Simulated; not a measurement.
# Lattice constants (Å) in related cells

A. CoSi2 (Fm-3m)
B. NiSi2 (Fm-3m)

Plane-wave PAW calculations with the program, its PAW set soft_1. Each column's cells are at rest at that level. The structures are the rest points that the relaxations reached, not proven lowest. Distinct lengths of the conventional cell; for sheets those of the run's cell.

| system | PBE | r2SCAN (own geometry) |
|---|---|---|
| A | 5.360 | 5.315 |
| B | 5.444 | 5.387 |

With PBE the first length of B exceeds that of A by 0.084 Å. With r2SCAN (own geometry) the first length of B exceeds that of A by 0.072 Å.
